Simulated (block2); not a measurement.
# DMRG/ANO-RCC-MB run of [OF2]+ (SMILES F[O+]F)

Aim: the vertical doublet–quartet gap of [OF2]+ at DMRG/ANO-RCC-MB, from 2 runs. Input form: a Python script.

Program for the calculation: block2 0.5.4.

4 further runs of the same task are left out: 1 that didn't finish, 3 set aside as unsound or not needed.

### 1 The molecule

[OF2]+ has 3 atoms, charge +1, and is taken as a doublet. As SMILES, `F[O+]F`. The coordinates come from a PBE0-D4/def2-TZVP relaxation.

Bond lengths: F1–O2 1.297 Å, O2–F3 1.297 Å. Angles: F1–O2–F3 108.0°.

### 2 A single-point energy at DMRG/ANO-RCC-MB

Contents of block2_dmrg.py:

```python
import numpy as np
from pyscf import cc, dft, gto, lo, mcscf, mp, scf
from pyblock2._pyscf.ao2mo import integrals as itg
from pyblock2.driver.core import DMRGDriver, SymmetryTypes

geom = """
F      1.73892598    -0.58394427     0.89461524
O      0.00120942     0.95470854     0.10520105
F     -1.74013540    -0.37074537    -0.99983520
"""
mol = gto.M(
    atom=geom,
    basis="ano-rcc-mb",
    unit="bohr",
    charge=1,
    spin=1,
    verbose=3,
)
print("basis functions = %d" % (mol.nao))
mf = scf.ROHF(mol)
mf.conv_tol = 1e-10
mf.max_cycle = 200
mf.kernel()
if not mf.converged:
    mf = mf.newton().run(mf.mo_coeff, mf.mo_occ)
print(f"E(SCF) = {mf.e_tot:.10f}")
# single-reference ladder for comparison
ref = scf.UHF(mol).run(mf.make_rdm1(), conv_tol=1e-10)
pt = mp.MP2(ref, frozen=3).run()
mycc = cc.CCSD(ref, frozen=3)
mycc.max_cycle = 150
mycc.kernel()
print(f"MP2 total energy = {pt.e_tot:.10f}")
if mycc.converged:
    print("CCSD total energy = %.10f" % (mycc.e_tot))
    print("E(CCSD(T)) = %.10f" % (mycc.e_tot + mycc.ccsd_t()))
# a few density functionals on the same geometry and basis
ks = dft.UKS(mol, xc="revpbe").set(conv_tol=1e-9, verbose=3).run(mf.make_rdm1())
if ks.converged:
    print("E(revPBE) = %.8f" % (ks.e_tot))
ks = dft.UKS(mol, xc="tpss").set(conv_tol=1e-9, verbose=3).run(mf.make_rdm1())
if ks.converged:
    print("E(TPSS) = %.8f" % (ks.e_tot))
ks = dft.UKS(mol, xc="m062x").set(conv_tol=1e-9, verbose=3).run(mf.make_rdm1())
if ks.converged:
    print("E(M06-2X) = %.8f" % (ks.e_tot))
# split localisation
mo = mf.mo_coeff.copy()
for a, b in ((3, 12), (13, 15)):
    if b - a > 1:
        mo[:, a:b] = lo.PM(mol, mo[:, a:b]).kernel()
mf.mo_coeff = mo
ncas, n_elec, spin, ecore, h1e, g2e, orb_sym = itg.get_rhf_integrals(mf, ncore=3, ncas=12, pg_symm=False, g2e_symm=8)
driver = DMRGDriver(scratch="./tmp", symm_type=SymmetryTypes.SU2, stack_mem=1500 << 20, n_threads=1)
driver.initialize_system(n_sites=ncas, n_elec=n_elec, spin=spin, orb_sym=orb_sym)
mpo = driver.get_qc_mpo(h1e=h1e, g2e=g2e, ecore=ecore, iprint=1)
occs = np.array([1.7] * 9 + [1.0] * 1 + [0.3] * 2)
ket = driver.get_random_mps(tag="GS", bond_dim=75, nroots=1, occs=occs)
bond_dims = [75] * 4 + [100] * 4
noises = [0.0001] * 4 + [1e-05] * 4 + [0]
thrds = [1e-07] * 8
e = driver.dmrg(mpo, ket, n_sweeps=14, tol=1e-07, bond_dims=bond_dims, noises=noises, thrds=thrds, iprint=2)
ms, dws, es = driver.get_dmrg_results()
print("max discarded weight = %.3e" % (dws[-1]))
print("total energy = %.10f" % (e))
dm1 = driver.get_1pdm(ket)
print("occupation numbers =", np.round(np.linalg.eigvalsh(dm1)[::-1], 5).tolist())
c_act = mf.mo_coeff[:, 3:15]
dm_ao = c_act @ dm1 @ c_act.T + 2 * mf.mo_coeff[:, :3] @ mf.mo_coeff[:, :3].T
print("dipole / D =", np.round(scf.hf.dip_moment(mol, dm_ao, verbose=0), 4).tolist())
print(f"max block entropy = {max(driver.get_bipartite_entanglement(ket)):.4f}")
# FCI check
ci = mcscf.CASCI(mf, 12, (10, 9))
ci.fix_spin_(ss=0.75)
ci.fcisolver.conv_tol = 1e-10
ci.fcisolver.max_cycle = 200
ci.kernel()
print("exact diagonalisation = %.10f" % (ci.e_tot))
```

Run with:

```
$ python block2_dmrg.py
```

Output:

```text
basis functions = 15
converged SCF energy = -272.778465913013
E(SCF) = -272.7784659130
converged SCF energy = -272.781232421863  <S^2> = 0.78571897  2S+1 = 2.0354056
E(UMP2) = -272.87535076823  E_corr = -0.094118346367194
E(SCS-UMP2) = -272.879374423726  E_corr = -0.0981420018630807
E(UCCSD) = -272.9234105099281  E_corr = -0.1421780880647687
MP2 total energy = -272.8753507682
CCSD total energy = -272.9234105099
UCCSD(T) correction = -0.00385052614009085
E(CCSD(T)) = -272.9272610361
converged SCF energy = -273.944991821366  <S^2> = 0.75025621  2S+1 = 2.0002562
E(revPBE) = -273.94499182
converged SCF energy = -274.042860167823  <S^2> = 0.75034769  2S+1 = 2.0003477
E(TPSS) = -274.04286017
converged SCF energy = -273.877721088146  <S^2> = 0.75116259  2S+1 = 2.0011623
E(M06-2X) = -273.87772109
integral symmetrize error =  0.0
integral cutoff error =  0.0
mpo terms =      11806

[... 58 lines left out ...]
 <-- Site =    4-   5 .. Mmps =   75 Ndav =   7 E =   -272.9279078039 Error = 4.18e-07 FLOPS = 2.02e+09 Tdav = 0.06 T = 0.15
[... 40 lines left out ...]
 <-- Site =    3-   4 .. Mmps =   75 Ndav =   5 E =   -272.9304621726 Error = 5.64e-07 FLOPS = 1.95e+09 Tdav = 0.02 T = 0.10
[... 40 lines left out ...]
 <-- Site =    2-   3 .. Mmps =  100 Ndav =   1 E =   -272.9304919772 Error = 1.87e-09 FLOPS = 1.49e+09 Tdav = 0.00 T = 0.07
[... 40 lines left out ...]
 <-- Site =    1-   2 .. Mmps =  100 Ndav =   1 E =   -272.9304922875 Error = 3.00e-13 FLOPS = 9.58e+08 Tdav = 0.00 T = 0.04
[... 35 lines left out ...]
 <-- Site =    5-   6 .. Mmps =  100 Ndav =   3 E =   -272.9304928554 Error = 1.65e-08 FLOPS = 2.63e+09 Tdav = 0.10 T = 0.48
 <-- Site =    4-   5 .. Mmps =  100 Ndav =   2 E =   -272.9304928007 Error = 9.67e-17 FLOPS = 2.41e+09 Tdav = 0.04 T = 0.19
 <-- Site =    3-   4 .. Mmps =  100 Ndav =   1 E =   -272.9304928007 Error = 2.60e-19 FLOPS = 2.40e+09 Tdav = 0.01 T = 0.10
 <-- Site =    2-   3 .. Mmps =   90 Ndav =   1 E =   -272.9304928007 Error = 8.61e-20 FLOPS = 1.55e+09 Tdav = 0.00 T = 0.07
 <-- Site =    1-   2 .. Mmps =   66 Ndav =   1 E =   -272.9304928007 Error = 6.84e-20 FLOPS = 9.63e+08 Tdav = 0.00 T = 0.04
 <-- Site =    0-   1 .. Mmps =   32 Ndav =   1 E =   -272.9304928007 Error = 3.25e-20 FLOPS = 3.31e+08 Tdav = 0.00 T = 0.02
[... 8 lines left out ...]
max discarded weight = 1.654e-08
total energy = -272.9304928554
occupation numbers = [1.99891, 1.99834, 1.99642, 1.99074, 1.98835, 1.97172, 1.96487, 1.92978, 1.92248, 1.06141, 0.0951, 0.08188]
dipole / D = [0.0001, 0.0783, 0.0086]
max block entropy = 0.8840
CASCI E = -272.930492861496  E(CI) = -109.504390229651  S^2 = 0.7500000
exact diagonalisation = -272.9304928615
```

Run time: 28 s. Hardware: 1 thread of Arm Neoverse N1, shared host; peak memory 0.3 GiB.

### 3 The quartet: the energy at DMRG/ANO-RCC-MB

Contents of dmrg.py:

```python
import numpy as np
from pyscf import cc, dft, gto, mcscf, mp, scf
from pyblock2._pyscf.ao2mo import integrals as itg
from pyblock2.driver.core import DMRGDriver, SymmetryTypes

geom = [
    ("F", (0.920200, -0.309010, 0.473410)),
    ("O", (0.000640, 0.505210, 0.055670)),
    ("F", (-0.920840, -0.196190, -0.529090)),
]
mol = gto.M(
    atom=geom,
    basis="ano-rcc-mb",
    charge=1,
    spin=3,
    verbose=4,
    max_memory=2000,
)
print("nao                     : %d" % (mol.nao))
mf = scf.ROHF(mol)
mf.conv_tol = 1e-10
mf.max_cycle = 200
mf.kernel()
if not mf.converged:
    mf = mf.newton().run(mf.mo_coeff, mf.mo_occ)
print(f"E(HF)                   : {mf.e_tot:.10f}")
# MP2, CCSD and CCSD(T) with the same frozen core
ref = scf.UHF(mol).run(mf.make_rdm1(), conv_tol=1e-10)
pt = mp.MP2(ref, frozen=3).run()
mycc = cc.CCSD(ref, frozen=3)
mycc.max_cycle = 150
mycc.kernel()
print(f"MP2 total energy        : {pt.e_tot:.10f}")
if mycc.converged:
    print(f"CCSD total energy       : {mycc.e_tot:.10f}")
    print(f"CCSD(T) total energy    : {mycc.e_tot + mycc.ccsd_t():.10f}")
# a few density functionals on the same geometry and basis
ks = dft.UKS(mol, xc="revpbe").set(conv_tol=1e-9, verbose=3).run(mf.make_rdm1())
if ks.converged:
    print("E(revPBE)               : %.8f" % (ks.e_tot))
ks = dft.UKS(mol, xc="tpss").set(conv_tol=1e-9, verbose=3).run(mf.make_rdm1())
if ks.converged:
    print(f"E(TPSS)                 : {ks.e_tot:.8f}")
ks = dft.UKS(mol, xc="m062x").set(conv_tol=1e-9, verbose=3).run(mf.make_rdm1())
if ks.converged:
    print(f"E(M06-2X)               : {ks.e_tot:.8f}")
# rotate to MP2 natural orbitals
occ_no, mo = mcscf.addons.make_natural_orbitals(mp.MP2(mf.to_uhf(), frozen=3).run())
mf.mo_coeff = mo
ncas, n_elec, spin, ecore, h1e, g2e, orb_sym = itg.get_rhf_integrals(mf, ncore=3, ncas=12, pg_symm=False, g2e_symm=1)
drv = DMRGDriver(scratch="./tmp", symm_type=SymmetryTypes.SU2, stack_mem=1500 << 20, n_threads=1)
# order the orbitals along the chain
idx = drv.orbital_reordering(h1e, g2e, method="gaopt")
print("orbital order:", idx.tolist())
h1e = h1e[np.ix_(idx, idx)]
g2e = g2e[np.ix_(idx, idx, idx, idx)]
orb_sym = np.array(orb_sym)[idx]
drv.initialize_system(n_sites=ncas, n_elec=n_elec, spin=spin, orb_sym=orb_sym)
mpo = drv.get_qc_mpo(h1e=h1e, g2e=g2e, ecore=ecore, iprint=1)
occs = np.array([1.8] * 8 + [1.0] * 3 + [0.2] * 1)[idx]
mps = drv.get_random_mps(tag="GS", bond_dim=50, nroots=1, occs=occs)
bond_dims = [50] * 3 + [75] * 3 + [100] * 3
noises = [0.0001] * 3 + [0.0001] * 3 + [1e-05] * 3 + [0]
thrds = [1e-07] * 9
e = drv.dmrg(mpo, mps, n_sweeps=15, tol=1e-06, bond_dims=bond_dims, noises=noises, thrds=thrds, iprint=1)
ms, dws, es = drv.get_dmrg_results()
print("max discarded weight    : %.3e" % (dws[-1]))
print("E(final)                : %.10f" % (e))
dm1 = drv.get_1pdm(mps)
print("NOONs                   :", np.round(np.linalg.eigvalsh(dm1)[::-1], 5).tolist())
c_act = mf.mo_coeff[:, 3:15][:, idx]
dm_ao = c_act @ dm1 @ c_act.T + 2 * mf.mo_coeff[:, :3] @ mf.mo_coeff[:, :3].T
print("dipole / D              :", np.round(scf.hf.dip_moment(mol, dm_ao, verbose=0), 4).tolist())
print(f"max block entropy       : {max(drv.get_bipartite_entanglement(mps)):.4f}")
# FCI check
ci = mcscf.CASCI(mf, 12, (11, 8))
ci.fix_spin_(ss=3.75)
ci.fcisolver.conv_tol = 1e-10
ci.fcisolver.max_cycle = 200
ci.kernel()
print(f"exact diagonalisation   : {ci.e_tot:.10f}")
```

Run with:

```
$ python dmrg.py
```

Output:

```text
[INPUT] verbose = 4
[INPUT] num. atoms = 3
[INPUT] num. electrons = 25
[INPUT] charge = 1
[INPUT] spin (= nelec alpha-beta = 2S) = 3
[INPUT] symmetry False subgroup None
[INPUT] Mole.unit = angstrom
[INPUT] Symbol           X                Y                Z      unit          X                Y                Z       unit  Magmom
[INPUT]  1 F      0.920200000000  -0.309010000000   0.473410000000 AA    1.738925979825  -0.583944269752   0.894615244630 Bohr   0.0
[INPUT]  2 O      0.000640000000   0.505210000000   0.055670000000 AA    0.001209424720   0.954708535392   0.105201053355 Bohr   0.0
[INPUT]  3 F     -0.920840000000  -0.196190000000  -0.529090000000 AA   -1.740135404544  -0.370745368378  -0.999835195246 Bohr   0.0

[... 138 lines left out ...]
converged SCF energy = -272.547352996673  <S^2> = 3.8767236  2S+1 = 4.0628677
[... 61 lines left out ...]
CCSD(T) total energy    : -272.6978775083
[... 18 lines left out ...]
WARN: HOMO -0.637440283928725 >= LUMO -0.852907916119854
[... 9 lines left out ...]
WARN: HOMO -0.637815443278281 >= LUMO -0.85113371520196
[... 9 lines left out ...]
WARN: HOMO -0.637807564659919 >= LUMO -0.851126071512747
[... 19 lines left out ...]
WARN: HOMO -0.651747822786504 >= LUMO -0.844899295013221
[... 9 lines left out ...]
WARN: HOMO -0.650218105389712 >= LUMO -0.851863916823916
[... 9 lines left out ...]
WARN: HOMO -0.65021813933544 >= LUMO -0.851862368763024
[... 1 line left out ...]
SCF not converged.
[... 22 lines left out ...]
integral symmetrize error =  0.0
integral cutoff error =  0.0
[... 47 lines left out ...]
Sweep =    9 | Direction = backward | Bond dimension =  100 | Noise =  0.00e+00 | Dav threshold =  1.00e-07
Time elapsed =     10.226 | E =    -272.7070466226 | DE = -5.26e-13 | DW = 8.42753e-18

max discarded weight    : 8.428e-18
E(final)                : -272.7070466226
NOONs                   : [1.99887, 1.99828, 1.98935, 1.97221, 1.97097, 1.95341, 1.94964, 1.82134, 1.18173, 1.07661, 0.88516, 0.20242]
dipole / D              : [-0.0046, 0.0052, -0.002]
max block entropy       : 0.9661

******** <class 'pyscf.mcscf.casci.CASCI'> ********
CAS (11e+8e, 12o), ncore = 3, nvir = 0
natorb = False
canonicalization = True
sorting_mo_energy = False
max_memory 2000 MB (current use 312 MB)
******** <class 'pyscf.fci.addons.SpinPenaltyFCISolver'> ********
max. cycles = 200
conv_tol = 1e-10
davidson only = True
linear dependence = 1e-12
level shift = 0.001
max iter space = 12
max_memory 2000 MB
nroots = 1
pspace_size = 400
spin = None
Density matrix diagonal elements [1.99708479 1.99683036 1.9846668  1.96006073 1.95282825 1.94967892
 1.90888327 1.8571761  1.17990981 1.0887296  0.91183346 0.21231791]
CASCI converged
CASCI E = -272.707046745942  E(CI) = -109.281509730847  S^2 = 3.7500000
exact diagonalisation   : -272.7070467459
```

Wall time 30 s (1 thread of Arm Neoverse N1, shared host); peak memory 0.3 GiB.

### 4 Results

At DMRG/ANO-RCC-MB, 3 core orbitals frozen:

| quantity | value |
| --- | --- |
| run 1, DMRG/ANO-RCC-MB: total energy | -272.93049 Eh |
| quartet: total energy | -272.70705 Eh |
| vertical energy of the quartet above the doublet | 6.080 eV |

In words: At this shape the quartet lies 6.08 eV (587 kJ/mol) above the doublet. In a minimal basis such a difference can be off by several eV, whatever the method. The basis (run 1, DMRG/ANO-RCC-MB) was made for a relativistic Hamiltonian, but the run is non-relativistic. The basis (quartet) was made for a relativistic Hamiltonian, but the run is non-relativistic.
